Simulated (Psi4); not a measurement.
**C2H2ClO− (SMILES [O-]/C=C/Cl) at HF/3-21G**

Aim: the energy change on altering one bond length of C2H2ClO− at HF/3-21G, from 2 runs. The job is set up through a Python script.

Program for the calculation: Psi4 1.11.

### Step 1. The molecule

The species is C2H2ClO− (6 atoms), typed as a singlet with charge -1. SMILES: `[O-]/C=C/Cl`. The coordinates come from a GFN2-xTB relaxation.

Bond lengths: O1–C2 1.257 Å, C2–C3 1.354 Å, C3–Cl4 1.757 Å, C2–H5 1.122 Å, C3–H6 1.076 Å. Angles: O1–C2–C3 126.6°, C2–C3–Cl4 120.7°, O1–C2–H5 118.6°, C3–C2–H5 114.8°, C2–C3–H6 126.7°, Cl4–C3–H6 112.6°.

### Step 2. Energy and gradient at HF/3-21G

The input, c2h2clo.py:

```python
import psi4

psi4.set_memory(1600000000)
psi4.set_num_threads(1)
psi4.set_output_file('c2h2clo.out', False)

m = psi4.geometry("""
-1 1
O      1.821140    -0.071370     0.342620
C      0.693870    -0.142570    -0.208490
C     -0.498310     0.170440     0.351080
Cl    -1.989130     0.012370    -0.565770
H      0.636570    -0.498150    -1.271130
H     -0.664140     0.529270     1.351690
symmetry c1
no_reorient
no_com
""")

psi4.set_options({
    'puream': True,
    'e_convergence': 1e-09,
    'd_convergence': 1e-08,
    'scf_type': 'pk',
})

e, wfn = psi4.gradient('hf/3-21G', molecule=m, return_wfn=True)
psi4.oeprop(wfn, 'WIBERG_LOWDIN_INDICES', 'QUADRUPOLE', 'MAYER_INDICES', title='HF')
print('gradient / Eh bohr^-1')
print(e.np.round(6))
print(f'energy = {wfn.energy():.10f} Eh')
```

Launch:

```sh
$ python c2h2clo.py
```

c2h2clo.out:

```text
Psi4 1.11 release

gradient() will perform analytic gradient computation.

   => Loading Basis Set <=

    Name: 3-21G
    Role: ORBITAL
    Keyword: BASIS

         ---------------------------------------------------------
                                   SCF
                              RHF Reference
                        1 Threads,   1525 MiB Core
         ---------------------------------------------------------

  ==> Geometry <==

    Molecular point group: c1
    Full point group: C1

    Geometry (in Angstrom), charge = -1, multiplicity = 1:

[... 89 lines left out ...]
   @RHF iter   1:  -608.05078437600264   -5.92816e-01   1.06547e-02 ADIIS/DIIS
[... 3 lines left out ...]
   @RHF iter   5:  -608.15801485703946   -2.66627e-04   1.03804e-04 ADIIS/DIIS
[... 3 lines left out ...]
   @RHF iter   9:  -608.15806331058798   -7.01516e-08   1.72135e-06 DIIS
[... 3 lines left out ...]
  Energy and wave function converged.
[... 35 lines left out ...]
    One-Electron Energy =               -1113.5729785152561817
[... 17 lines left out ...]
 Dipole Y            :          0.3146286           -0.3067592            0.0078694
[... 73 lines left out ...]
 Dipole Z            :         11.1093937          -11.2269196           -0.1175259
[... 44 lines left out ...]
  Wiberg Bond Indices using Orthogonal Lowdin Orbitals:

  Irrep: 1 Size: 6 x 6

                 1                   2                   3                   4                   5

    1     0.00000000000000     1.71788607686318     0.26632167048570     0.02722827719263     0.07586579827644
    2     1.71788607686318     0.00000000000000     1.54724667868816     0.06452188506334     0.89130244652982
    3     0.26632167048570     1.54724667868816     0.00000000000000     1.02815932165398     0.02802911495206
    4     0.02722827719263     0.06452188506334     1.02815932165398     0.00000000000000     0.00679171064881
    5     0.07586579827644     0.89130244652982     0.02802911495206     0.00679171064881     0.00000000000000
    6     0.00342073507622     0.02684424735575     0.93999430055788     0.02747223678236     0.01605603704398

                 6

    1     0.00342073507622
    2     0.02684424735575
    3     0.93999430055788
    4     0.02747223678236
    5     0.01605603704398
    6     0.00000000000000

  Atomic Valences:

 #  #
 Irrep: 1
      1:    2.090722557894166
      2:    4.247801334500249
      3:    3.809751086337780
      4:    1.154173431341121
      5:    1.018045107451109
      6:    1.013787556816176
```

On the terminal:

```text
gradient / Eh bohr^-1
[[-0.011781  0.001348  0.00048 ]
 [-0.004245  0.002333  0.005438]
 [-0.030142 -0.00806  -0.032638]
 [ 0.046733  0.005279  0.029701]
 [ 0.003869 -0.004286 -0.011452]
 [-0.004433  0.003386  0.008471]]
energy = -608.1580633182 Eh
```

It took 4.2 s on 1 thread of Intel Xeon Platinum 8375C at 2.90GHz (Ice Lake), shared host; peak memory 0.18 GiB.

### Step 3. The distorted shape: the energy at HF/3-21G

The input, c2h2clo.xyz:

```xyz
6
C2H2ClO
O      1.866978     0.213084     1.192701
C      0.739708     0.141884     0.641591
C     -0.452472     0.454894     1.201161
Cl    -1.943292     0.296824     0.284311
H      0.636570    -0.498150    -1.271130
H     -0.618302     0.813724     2.201771
```

The input, c2h2clo.py:

```python
import psi4

psi4.set_memory('1600 MB')
psi4.set_num_threads(1)
psi4.core.set_output_file('psi4.out', False)

with open('c2h2clo.xyz') as f:
    atoms = ''.join(f.readlines()[2:])
mol = psi4.geometry('-1 1\n' + atoms + 'symmetry c1\nno_reorient\nno_com')

psi4.set_options(dict(basis='3-21G', puream=True, e_convergence=1e-09, d_convergence=1e-08, scf_type='pk'))

e_tot, wfn = psi4.energy("hf", molecule=mol, return_wfn=True)
psi4.oeprop(wfn, "DIPOLE", "QUADRUPOLE", "MULLIKEN_CHARGES")
print(f'total energy {e_tot:.8f} hartree = {e_tot * 27.211386:.5f} eV')
```

Launch:

```sh
$ python c2h2clo.py
```

psi4.out:

```text
=> Loading Basis Set <=

    Name: 3-21G
    Role: ORBITAL
    Keyword: BASIS

         ---------------------------------------------------------
                                   SCF
                              RHF Reference
                        1 Threads,   1525 MiB Core
         ---------------------------------------------------------

  ==> Geometry <==

    Molecular point group: c1
    Full point group: C1

    Geometry (in Angstrom), charge = -1, multiplicity = 1:

[... 90 lines left out ...]
   @RHF iter   2:  -607.98083858434472   -4.48490e-02   9.14686e-03 DIIS/ADIIS
[... 3 lines left out ...]
   @RHF iter   6:  -608.04164428360650   -2.40252e-05   3.25066e-05 DIIS
[... 3 lines left out ...]
   @RHF iter  10:  -608.04164726042711   -1.11789e-08   4.80648e-07 DIIS
[... 3 lines left out ...]
  Energy and wave function converged.
[... 35 lines left out ...]
    One-Electron Energy =               -1107.0685972683841101
[... 17 lines left out ...]
 Dipole Y            :        -20.1972163           20.1197667           -0.0774497
[... 19 lines left out ...]
 Dipole Z            :        -50.2485941           49.8170508           -0.4315433
[... 2 lines left out ...]
 L = 2.  Multiply by 1.3450342976 to convert [e a0^2] to [Debye ang]
 Quadrupole XX       :       -384.2710916          347.7584748          -36.5126168
 Quadrupole XY       :         28.9933610          -28.7426466            0.2507145
 Quadrupole XZ       :        -23.4396646           20.8462740           -2.5933905
[... 5 lines of this table left out ...]
 Traceless ZZ        :         50.7109765          -48.5984122            2.1125643

 ------------------------------------------------------------------------------------
  Mulliken Charges: (a.u.)
   Center  Symbol    Alpha    Beta     Spin     Total
       1     O     4.34875  4.34875  0.00000 -0.69749
       2     C     2.71666  2.71666  0.00000  0.56668
       3     C     3.34061  3.34061  0.00000 -0.68122
       4    CL     8.54478  8.54478  0.00000 -0.08957
       5     H     0.66267  0.66267  0.00000 -0.32534
       6     H     0.38653  0.38653  0.00000  0.22693

   Total alpha = 20.00000, Total beta = 20.00000, Total charge = -1.00000
```

Standard output:

```text
total energy -608.04164726 hartree = -16545.65597 eV
```

Wall time 3.3 s (1 thread of Intel Xeon Platinum 8375C at 2.90GHz (Ice Lake), shared host); peak memory 0.18 GiB.

### Step 4. Outcome

At HF/3-21G:

```
                                                         quantity          value
                                        first shape: total energy  -608.15806 Eh
                                         first shape: HOMO energy       -1.92 eV
                                         first shape: LUMO energy       11.85 eV
                                       first shape: HOMO–LUMO gap       13.78 eV
                            first shape: largest force on an atom     2.860 eV/Å
                                    distorted shape: total energy  -608.04165 Eh
                                     distorted shape: HOMO energy       -3.15 eV
                                     distorted shape: LUMO energy        8.19 eV
                                   distorted shape: HOMO–LUMO gap       11.34 eV
energy change with the C2–H5 bond stretched from 1.122 to 2.020 Å       3.168 eV
```

One bond (distorted shape) is far stretched, which a spin-restricted single reference describes badly; a broken-symmetry solution may lie lower. With the C2–H5 bond stretched from 1.122 to 2.020 Å the energy rises by 3.17 eV (73 kcal/mol). The first shape isn't relaxed at this level, so the change isn't measured from a minimum. A restricted reference can't describe the breaking bond well at this length. The largest force (first shape) is 2.86 eV/Å: the shape isn't a stationary point for this species at this level. Mulliken charges (distorted shape) run from -0.70 on O1 to +0.57 on C2.
